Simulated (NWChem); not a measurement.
# acetone (C3H6O); SMILES C(C)(C)=O

Program: NWChem. Pople sets run with spherical d functions. The geometry was optimised at PBE0/def2-SVP. Static field.

| level | basis functions | isotropic polarisability (bohr³) | anisotropy (bohr³) | relative time |
|---|---|---|---|---|
| PBE/6-31G* | 68 | 34.6 | 11.2 | 1 |
| PBE/6-31+G* | 84 | 40.8 | 14.1 | 2 |
| PBE/def2-SVP | 86 | 36.1 | 11.6 | 1 |
| PBE/def2-SVPD | 131 | 43.6 | 13.2 | 5 |
| PBE/def2-TZVP | 160 | 41.5 | 12.8 | 8 |
| PBE/aug-cc-pVDZ | 146 | 44.8 | 14.2 | 7 |
| PBE/Sadlej pVTZ | 150 | 45.0 | 14.2 | 10 |

Times are rough ratios from one shared machine.
